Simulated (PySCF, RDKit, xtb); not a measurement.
# BPH2S: from the formula to a structure, part 3 of 3

Task: start from the formula BPH2S, draw up candidate structures, narrow them down in stages, and characterise the one that lies lowest at 298.15 K.

xtb, the unnamed code and PySCF; isolated molecules.

### Step 14. NMR shieldings (GIAO PBE0/pcSseg-1)

An in-house driver calls PySCF's response routines at GIAO PBE0/pcSseg-1; it has no typed input.

The program printed:

```text
coarse grid: 5576 points
cycle   1  E = -765.2308671671  dE =  1.716e-01  |g| = 2.396e-01  |ddm| = 2.102e+00
cycle   2  E = -765.1761707895  dE =  5.470e-02  |g| = 4.870e-01  |ddm| = 7.691e-01
cycle   3  E = -765.2523701927  dE = -7.620e-02  |g| = 5.885e-02  |ddm| = 4.953e-01
cycle   4  E = -765.2534243005  dE = -1.054e-03  |g| = 2.210e-02  |ddm| = 8.986e-02
cycle   5  E = -765.2535854356  dE = -1.611e-04  |g| = 3.004e-03  |ddm| = 2.632e-02
cycle   6  E = -765.2535881963  dE = -2.761e-06  |g| = 1.310e-03  |ddm| = 6.715e-03
final grid: 45624 points
cycle   7  E = -765.2721850980  dE = -3.970e-06  |g| = 6.234e-03  |ddm| = 2.299e-02
cycle   8  E = -765.2721556426  dE =  2.946e-05  |g| = 1.139e-02  |ddm| = 1.650e-02
cycle   9  E = -765.2721957344  dE = -4.009e-05  |g| = 1.378e-03  |ddm| = 1.138e-02
cycle  10  E = -765.2721963464  dE = -6.121e-07  |g| = 1.028e-04  |ddm| = 1.727e-03
cycle  11  E = -765.2721963489  dE = -2.461e-09  |g| = 3.039e-05  |ddm| = 1.570e-04
cycle  12  E = -765.2721963492  dE = -3.041e-10  |g| = 5.744e-06  |ddm| = 4.680e-05
converged SCF energy = -765.2721963492

GIAO shielding tensors (ppm)
atom      isotropic    diamagn.    paramagn.     s11        s22        s33       span
  0 B       37.220     204.331    -167.111    -59.774    -52.120    223.556    283.330
  1 P      581.013     965.342    -384.328    544.033    578.423    620.584     76.551
  2 S      384.111    1060.963    -676.852     46.829    139.621    965.883    919.053
  3 H       28.673      27.189       1.484     23.919     26.239     35.860     11.941
  4 H       28.673      27.620       1.053     23.919     26.239     35.860     11.941
```

Run time: 2.2 s. Hardware: 2 threads of Arm Neoverse V2, shared host; peak memory 0.26 GiB.

Isotropic shieldings, averaged over atoms that the bond graph makes equivalent (absolute, not shifts):

```
 atoms  shielding (ppm)
    B1             37.2
    P2            581.0
    S3            384.1
H4, H5            28.67
```

### Step 15. The cation at the same geometry (PBE0/def2-TZVPD)

input.py reads:

```python
from pyscf import gto, dft

mol = gto.M(
    atom=[
    ('B', (0.089391, -0.210698, 0.980088)),
    ('P', (1.331747, -0.535508, 2.368089)),
    ('S', (-0.884133, -0.005270, -0.292867)),
    ('H', (0.343651, -0.970345, 3.304012)),
    ('H', (1.342015, 0.816927, 2.828660)),
],
    verbose=3,
    basis='def2-tzvpd',
    max_memory=3720,
    charge=1,
    spin=1,
)

myscf = dft.UKS(mol)
myscf.xc = 'pbe0'
myscf = myscf.density_fit(auxbasis='def2-universal-jkfit')
myscf.max_cycle = 100
myscf.conv_tol = 1e-09
myscf.grids.level = 3
myscf.kernel()
if not myscf.converged:
    myscf = myscf.newton().run(myscf.mo_coeff, myscf.mo_occ)
for _ in range(3):
    mo, _, stable, _ = myscf.stability(return_status=True)
    if stable:
        break
    myscf.kernel(myscf.make_rdm1(mo, myscf.mo_occ))

e_final = myscf.e_tot
print('E = %.10f Eh' % e_final)
```

Run with:

```bash
$ OMP_NUM_THREADS=2 python input.py
```

The program printed:

```text
WARN: HOMO -0.299862107644106 >= LUMO -0.299862107644106

converged SCF energy = -764.974051244701  <S^2> = 0.78084642  2S+1 = 2.0306121
<class 'pyscf.df.df_jk.DFUKS'> wavefunction is stable in the internal stability analysis
E = -764.9740512447 Eh
```

It took 89 s on 2 threads of Arm Neoverse V2, shared host; peak memory 0.6 GiB.

### Step 16. The anion at the same geometry (PBE0/def2-TZVPD)

run.py reads:

```python
from pyscf import gto, dft

mol = gto.M(
    atom='''
B      0.089391    -0.210698     0.980088
P      1.331747    -0.535508     2.368089
S     -0.884133    -0.005270    -0.292867
H      0.343651    -0.970345     3.304012
H      1.342015     0.816927     2.828660
''',
    charge=-1,
    max_memory=3720,
    spin=1,
    basis='def2-tzvpd',
    verbose=3,
)

ks = dft.UKS(mol, xc='pbe0')
ks = ks.density_fit(auxbasis='def2-universal-jkfit')
ks.max_cycle = 100
ks.grids.level = 3
ks.conv_tol = 1e-09
ks.kernel()
if not ks.converged:
    ks = ks.newton().run(ks.mo_coeff, ks.mo_occ)
for _ in range(3):
    mo, _, stable, _ = ks.stability(return_status=True)
    if stable:
        break
    ks.kernel(ks.make_rdm1(mo, ks.mo_occ))

energy = ks.e_tot
print('Final energy', energy)
```

Run with:

```bash
$ OMP_NUM_THREADS=2 python run.py
```

The program printed:

```text
WARN: HOMO -0.0993143979880634 >= LUMO -0.0993143979880634

converged SCF energy = -765.334209556877  <S^2> = 0.75527653  2S+1 = 2.0052696
<class 'pyscf.df.df_jk.DFUKS'> wavefunction is stable in the internal stability analysis
Final energy -765.3342095568769
```

It took 78 s on 2 threads of Arm Neoverse V2, shared host; peak memory 0.6 GiB.

### Step 17. The triplet at the same geometry (PBE0/def2-TZVPD)

input.py reads:

```python
from pyscf import gto, dft

molecule = gto.Mole()
molecule.atom = [
    ('B', (0.089391, -0.210698, 0.980088)),
    ('P', (1.331747, -0.535508, 2.368089)),
    ('S', (-0.884133, -0.005270, -0.292867)),
    ('H', (0.343651, -0.970345, 3.304012)),
    ('H', (1.342015, 0.816927, 2.828660)),
]
molecule.spin = 2
molecule.charge = 0
molecule.max_memory = 3720
molecule.basis = 'def2-tzvpd'
molecule.verbose = 3
molecule.build()

mf = dft.UKS(molecule, xc='pbe0')
mf = mf.density_fit(auxbasis='def2-universal-jkfit')
mf.grids.level = 3
mf.conv_tol = 1e-09
mf.max_cycle = 100
mf.kernel()
if not mf.converged:
    mf = mf.newton().run(mf.mo_coeff, mf.mo_occ)
for _ in range(3):
    mo, _, stable, _ = mf.stability(return_status=True)
    if stable:
        break
    mf.kernel(mf.make_rdm1(mo, mf.mo_occ))

e_tot = mf.e_tot
print('E = %.10f Eh' % e_tot)
```

Run with:

```bash
$ OMP_NUM_THREADS=2 python input.py
```

The program printed:

```text
WARN: HOMO -0.0993143979880634 >= LUMO -0.299862107644106

WARN: HOMO -0.117626581903529 >= LUMO -0.166441688584627

WARN: HOMO -0.118643449930016 >= LUMO -0.231796787152213

WARN: HOMO -0.134067311110822 >= LUMO -0.229088308725757

WARN: HOMO -0.131416675949499 >= LUMO -0.225258034767453

WARN: HOMO -0.134059312826022 >= LUMO -0.221665779663734

WARN: HOMO -0.135792600357167 >= LUMO -0.220400656935031

WARN: HOMO -0.136178453120333 >= LUMO -0.219420827476913

WARN: HOMO -0.136766971276401 >= LUMO -0.219333046192439

WARN: HOMO -0.137270708405978 >= LUMO -0.219198584432039

WARN: HOMO -0.137291466726595 >= LUMO -0.219288874510831

WARN: HOMO -0.137288737307561 >= LUMO -0.219316696200455

WARN: HOMO -0.137301982236313 >= LUMO -0.219303758938533

WARN: HOMO -0.137310307436476 >= LUMO -0.219304403322269

WARN: HOMO -0.137304218935423 >= LUMO -0.219305318421124

WARN: HOMO -0.137303885681803 >= LUMO -0.219305146241847

WARN: HOMO -0.137303938138366 >= LUMO -0.219305096604877

WARN: HOMO -0.137304315647341 >= LUMO -0.219305704968718

converged SCF energy = -765.182988445357  <S^2> = 2.0138755  2S+1 = 3.0092361
<class 'pyscf.df.df_jk.DFUKS'> wavefunction has an internal instability

WARN: HOMO -0.153207840301366 >= LUMO -0.215280052585943

WARN: HOMO -0.143250431201629 >= LUMO -0.195520665904247

WARN: HOMO -0.150032708867162 >= LUMO -0.209001706749351

WARN: HOMO -0.150224988402517 >= LUMO -0.20929706971793

WARN: HOMO -0.151154576191285 >= LUMO -0.209201942162608

WARN: HOMO -0.151436772902262 >= LUMO -0.208978408849212

WARN: HOMO -0.152035051787426 >= LUMO -0.209187549758212

WARN: HOMO -0.152178437836568 >= LUMO -0.209229776645643

WARN: HOMO -0.152668555198179 >= LUMO -0.209344274609599

WARN: HOMO -0.155061206206206 >= LUMO -0.208681017022421

WARN: HOMO -0.1550399617566 >= LUMO -0.209011154512599

WARN: HOMO -0.155381792550557 >= LUMO -0.209143387572745

WARN: HOMO -0.157886356243914 >= LUMO -0.20778156072306

WARN: HOMO -0.158489132761531 >= LUMO -0.20701859471281

WARN: HOMO -0.160621957170466 >= LUMO -0.20541676234069

WARN: HOMO -0.160005942630175 >= LUMO -0.206556791122882

WARN: HOMO -0.159552082074946 >= LUMO -0.207625895476056

WARN: HOMO -0.159402135197549 >= LUMO -0.208322902058217

WARN: HOMO -0.160465112630369 >= LUMO -0.207299123595106

WARN: HOMO -0.158765643272091 >= LUMO -0.210204944874015

WARN: HOMO -0.159735773953194 >= LUMO -0.209355220126636

WARN: HOMO -0.160159921318204 >= LUMO -0.20906886689248

WARN: HOMO -0.159553344555778 >= LUMO -0.210411433288229

WARN: HOMO -0.160269631354904 >= LUMO -0.209517221362088

WARN: HOMO -0.160101395932553 >= LUMO -0.209973745003118

WARN: HOMO -0.159994546506393 >= LUMO -0.210367287049138

WARN: HOMO -0.160091567519057 >= LUMO -0.210299832620024

WARN: HOMO -0.160231780514675 >= LUMO -0.210093109180519

WARN: HOMO -0.15990930365783 >= LUMO -0.210795510355769

WARN: HOMO -0.160020492597926 >= LUMO -0.210596208595746

WARN: HOMO -0.160106682100476 >= LUMO -0.210442621786118

WARN: HOMO -0.160010293458434 >= LUMO -0.210660903990927

WARN: HOMO -0.160097219473638 >= LUMO -0.210479834492652

WARN: HOMO -0.160043972672106 >= LUMO -0.210601544628215

WARN: HOMO -0.16002809276992 >= LUMO -0.210642412331126

WARN: HOMO -0.160032493159118 >= LUMO -0.210632348901516

WARN: HOMO -0.160043654808216 >= LUMO -0.210607368875792

WARN: HOMO -0.160038568696162 >= LUMO -0.210619367642522

WARN: HOMO -0.160037543243682 >= LUMO -0.210622532666246

WARN: HOMO -0.160037955686992 >= LUMO -0.210621514921815

converged SCF energy = -765.190308510677  <S^2> = 2.0122327  2S+1 = 3.0081441
<class 'pyscf.df.df_jk.DFUKS'> wavefunction is stable in the internal stability analysis
E = -765.1903085107 Eh
```

It took 3 min on 2 threads of Arm Neoverse V2, shared host; peak memory 0.6 GiB.

### Step 18. Stability of the closed-shell solution (PBE0/def2-SVP)

mol.xyz reads:

```xyz
5

B      0.089391    -0.210698     0.980088
P      1.331747    -0.535508     2.368089
S     -0.884133    -0.005270    -0.292867
H      0.343651    -0.970345     3.304012
H      1.342015     0.816927     2.828660
```

input.py reads:

```python
from pyscf import gto, dft

mol = gto.M(
    atom='mol.xyz',
    basis='def2-svp',
    max_memory=3720,
    verbose=3,
    charge=0,
)

calc0 = dft.RKS(mol)
calc0.xc = 'pbe0'
calc0 = calc0.density_fit(auxbasis='def2-universal-jkfit')
calc0.grids.level = 3
calc0.max_cycle = 100
calc0.kernel()
if not calc0.converged:
    calc0 = calc0.newton().run(calc0.mo_coeff, calc0.mo_occ)

etot = calc0.e_tot
print(f'total energy: {etot:.8f} hartree')
mo_i, mo_e, stable_i, stable_e = calc0.stability(internal=True, external=True, return_status=True)
print('stable: internal', stable_i, 'external', stable_e)
```

Run with:

```bash
$ OMP_NUM_THREADS=2 python input.py
```

The program printed:

```text
converged SCF energy = -765.060279569776
total energy: -765.06027957 hartree
<class 'pyscf.df.df_jk.DFRKS'> wavefunction is stable in the internal stability analysis
<class 'pyscf.df.df_jk.DFRKS'> wavefunction is stable in the real -> complex stability analysis
<class 'pyscf.df.df_jk.DFRKS'> wavefunction is stable in the RHF/RKS -> UHF/UKS stability analysis
stable: internal True external True
```

Wall time 14 s (2 threads of Arm Neoverse V2, shared host); peak memory 0.37 GiB.

### Step 19. Results

This closing draws on all 3 parts.

```
                                           quantity                                                                                                                  value
                             lowest structure found                                                                                                          PB=S, singlet
                                      next finalist                                                                          B1[P@H]S1, singlet, 10.3 kcal/mol higher in G
          share at equilibrium, among the finalists                                                                                                                100.0 %
                                             funnel  24 starts, 11 minima at GFN2-xTB from these starts (14 with those found later), 9 screening runs, 3 relaxed, 3 ranked
             lowest excitation (TD-B3LYP/def2-SVPD)                                                                                                    4.60 eV (f = 0.001)
       strongest of the states computed, same level                                                                                                    7.07 eV (f = 0.268)
lowest triplet excitation, same level, Tamm-Dancoff                                                                                                                4.08 eV
```

**Reading.** `PB=S` comes out lowest. Among the finalists first place is clear (10.3 kcal/mol); structures outside the list aren't covered. HF/STO-3G, r2SCAN-D4/def2-SVP, B3LYP-D4/def2-SVP, HF/def2-TZVP and MP2/def2-TZVP already put its bonding pattern lowest among the structures in one piece; GFN2-xTB favours the singlet B1[P@H]S1. Lowest found is not proven lowest: the search is finite, and each finalist counts with one conformer.
